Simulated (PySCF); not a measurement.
H2Si, neutral, multiplicity 1. Atoms are numbered in the order given.

```xyz
3

Si     0.0000     0.0000     0.1338
H      0.0000     1.0855    -0.9365
H      0.0000    -1.0855    -0.9365
```
Charge 0, spin multiplicity 1.

The structure is a stationary point at r2SCAN-D4/def2-TZVPD. The isomer is the one that the SMILES or the coordinates give; other isomers of the formula were not compared.

The numbers are results of PBE0/def2-TZVPD (PySCF), not measurements.

Mulliken values depend strongly on the basis, most of all with diffuse functions as here. ESP charges are fitted to the potential on shells at 1.4 to 2.0 van der Waals radii. Atomic charges (e):

```tsv
atom	IAO	Mulliken	ESP fit	meta-Löwdin
Si1	0.23	0.00	___	0.17
H2	-0.12	0.00	___	-0.09
H3	-0.12	0.00	___	-0.09
```

Question: Complete the blanks. (The exact figures need the calculation; the answer reports its results.)

Answer: 
- Si1, ESP fit: 0.04
- H2, ESP fit: -0.02
- H3, ESP fit: -0.02
